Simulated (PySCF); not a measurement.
# Si2H6O (disilanol): levels of theory compared

We compute a comparison of 5 runs (HF/STO-3G, HF/def2-SVP, M06-2X/def2-SVPD, TPSSh/def2-TZVP, MP2/STO-3G) of Si2H6O (disilanol). Input form: a Python script.

The calculation is run with PySCF 2.14.0.

**1. The system as given**

Si2H6O has 9 atoms, charge 0, and is taken as a singlet. As SMILES, `O[SiH2][SiH3]`. The shape is that of a PBE0-D4/def2-TZVP optimisation. This is one conformer, not always the lowest.

Bond lengths: O1–Si2 1.654 Å, Si2–Si3 2.347 Å, O1–H4 0.958 Å, Si2–H5 1.493 Å, Si2–H6 1.484 Å, Si3–H7 1.489 Å, Si3–H8 1.491 Å, Si3–H9 1.488 Å. Some angles: O1–Si2–Si3 112.4°, O1–Si2–H5 111.3°, O1–Si2–H6 105.5°, Si3–Si2–H5 108.5°, Si3–Si2–H6 110.6°, Si2–O1–H4 117.6°, Si2–Si3–H7 110.0°, Si2–Si3–H8 110.1°, Si2–Si3–H9 111.4°, H5–Si2–H6 108.5°.

**2. Energy and forces at HF/STO-3G (run 1)**

The input, calc.py:

```python
# O[SiH2][SiH3]
import pyscf.grad
from pyscf import gto

system = gto.M(
    atom='''
O     -3.040569     1.965126    -1.439971
Si     0.009071     1.763303    -0.785937
Si     1.028389    -1.962292     1.395752
H     -3.773027     0.645152    -2.439258
H      1.569607     1.879333    -3.132788
H      0.588461     4.016046     0.780457
H      3.803830    -2.087769     1.841538
H      0.276278    -4.210688    -0.125100
H     -0.294797    -2.095895     3.872994
''',
    basis='sto-3g',
    verbose=4,
    max_memory=1860,
    unit='bohr',
)

mf = system.RHF()
mf.conv_tol = 1e-10
mf.kernel()
if not mf.converged:
    mf = mf.newton().run(mf.mo_coeff, mf.mo_occ)

e_final = mf.e_tot
print(f'total energy: {e_final:.8f} hartree')
grad = mf.Gradients().kernel()
mf.analyze()
```

Started as:

```bash
$ OMP_NUM_THREADS=1 python calc.py
```

Log:

```text
PySCF version 2.14.0

[... 62 lines left out ...]
total energy: -648.54437085 hartree
[... 16 lines left out ...]
Two-electron Coulomb Energy =          458.234136293049119
[... 6 lines left out ...]
MO #4   energy= -5.97398073871316  occ= 2
[... 4 lines left out ...]
MO #9   energy= -3.96353537813368  occ= 2
[... 4 lines left out ...]
MO #14  energy= -0.640600828695154 occ= 2
[... 4 lines left out ...]
MO #19  energy= -0.408771272310747 occ= 2
[... 4 lines left out ...]
MO #24  energy= 0.48776199502221   occ= 0
[... 4 lines left out ...]
MO #29  energy= 0.756898167779782  occ= 0
[... 41 lines left out ...]
Dipole moment(X, Y, Z, Debye):  0.47226, -0.92967, -0.52097
```

It took 2.5 s on 1 thread of Intel Xeon at 2.50GHz (Skylake/Cascade Lake), shared host; peak memory 0.12 GiB.

**3. Energy and gradient at HF/def2-SVP (run 2)**

The input, calc.py:

```python
# O[SiH2][SiH3]
from pyscf import gto

mol = gto.Mole()
mol.atom = '''
O   -1.609000   1.039900  -0.762000
Si   0.004800   0.933100  -0.415900
Si   0.544200  -1.038400   0.738600
H   -1.996600   0.341400  -1.290800
H    0.830600   0.994500  -1.657800
H    0.311400   2.125200   0.413000
H    2.012900  -1.104800   0.974500
H    0.146200  -2.228200  -0.066200
H   -0.156000  -1.109100   2.049500
'''
mol.verbose = 4
mol.max_memory = 1860
mol.basis = 'def2-svp'
mol.build()

hf = mol.RHF()
hf.conv_tol = 1e-10
hf.kernel()
if not hf.converged:
    hf = hf.newton().run(hf.mo_coeff, hf.mo_occ)

e_final = hf.e_tot
print('Final energy', e_final)
grad = hf.nuc_grad_method().kernel()
hf.analyze()
```

Started as:

```bash
$ OMP_NUM_THREADS=1 python calc.py
```

Log:

```text
PySCF version 2.14.0

[... 87 lines left out ...]
MO #3   energy= -20.5556963304668  occ= 2
[... 10 lines left out ...]
MO #14  energy= -0.7174003425683   occ= 2
[... 10 lines left out ...]
MO #25  energy= 0.196976052292023  occ= 0
[... 10 lines left out ...]
MO #36  energy= 0.566944170776801  occ= 0
[... 10 lines left out ...]
MO #47  energy= 0.905493699098312  occ= 0
[... 10 lines left out ...]
MO #58  energy= 1.63180922175377   occ= 0
[... 10 lines left out ...]
MO #69  energy= 2.01624723222735   occ= 0
[... 10 lines left out ...]
MO #80  energy= 4.08928585097279   occ= 0
[... 92 lines left out ...]
Dipole moment(X, Y, Z, Debye):  0.06230, -1.09700, -0.75905
```

It took 10 s on 1 thread of Intel Xeon at 2.50GHz (Skylake/Cascade Lake), shared host; peak memory 0.16 GiB.

Runs 3 to 4 aren't shown in full; the table further down has their settings and results.

**4. Energy and gradient at MP2/STO-3G (run 5)**

The input, run.py:

```python
from pyscf import gto, mp

molecule = gto.M(
    atom='''
O     -3.040569     1.965126    -1.439971
Si     0.009071     1.763303    -0.785937
Si     1.028389    -1.962292     1.395752
H     -3.773027     0.645152    -2.439258
H      1.569607     1.879333    -3.132788
H      0.588461     4.016046     0.780457
H      3.803830    -2.087769     1.841538
H      0.276278    -4.210688    -0.125100
H     -0.294797    -2.095895     3.872994
''',
    unit='bohr',
    verbose=4,
    max_memory=1860,
    spin=0,
    basis='sto-3g',
)

myscf = molecule.RHF()
myscf.conv_tol = 1e-10
myscf.kernel()
if not myscf.converged:
    myscf = myscf.newton().run(myscf.mo_coeff, myscf.mo_occ)

pt = mp.MP2(myscf, frozen=11).run()
e_tot = pt.e_tot
print('E(%s) = %.9f' % ('MP2', e_tot))
grad = pt.nuc_grad_method().kernel()
dip = myscf.dip_moment()
pop, q = myscf.mulliken_pop()
```

Started as:

```bash
$ OMP_NUM_THREADS=1 python run.py
```

Log:

```text
PySCF version 2.14.0

[... 61 lines left out ...]
converged SCF energy = -648.544370849963
[... 17 lines left out ...]
Dipole moment(X, Y, Z, Debye):  0.47226, -0.92967, -0.52097
[... 39 lines left out ...]
charge of    8H =     -0.15429
```

It took 3.9 s on 1 thread of Intel Xeon at 2.50GHz (Skylake/Cascade Lake), shared host; peak memory 0.13 GiB.

**5. The series**

```
run             level  integration grid  frozen core orbitals  energy (Eh)  dipole moment (D) of the reference  HOMO energy (eV)  LUMO energy (eV)  wall time
  1         HF/STO-3G                 –                     –  -648.544371                                1.17             -7.92             10.83      2.5 s
  2       HF/def2-SVP                 –                     –  -656.003010                                1.34            -10.75              3.21       10 s
  3  M06-2X/def2-SVPD                 5                     –  -657.532191                                1.19             -8.99              0.15    1.8 min
  4   TPSSh/def2-TZVP                 5                     –  -657.941842                                1.20             -7.26             -0.78    2.6 min
  5        MP2/STO-3G                 –                    11  -648.657208                                1.17             -7.92             10.83      3.9 s
```

**6. Results**

| quantity | value |
| --- | --- |
| run 5: total energy | -648.65721 Eh |
| run 5: dipole moment (Hartree–Fock density) | 1.17 D |
| run 5: HOMO energy (Hartree–Fock orbitals) | -7.92 eV |
| run 5: LUMO energy (Hartree–Fock orbitals) | 10.83 eV |
| run 5: HOMO–LUMO gap (Hartree–Fock orbitals) | 18.75 eV |
| run 5: correlation energy (11 core orbitals frozen) | -112.8 mEh |
| run 5: largest force on an atom | 3.637 eV/Å |

**Reading.** Over runs 1, 2, 3, 4 the dipole moment (its size) runs from 1.17 D (HF/STO-3G) to 1.34 D (HF/def2-SVP). Over runs 1, 2, 3, 4 the HOMO–LUMO gap runs from 6.48 eV (TPSSh/def2-TZVP) to 18.75 eV (HF/STO-3G). The two ends differ in method and basis. Totals of different functionals can't be ranked against each other. In runs 1, 5 the basis is minimal, so the values are rough. All runs together took 4.7 min, the longest 2.6 min.
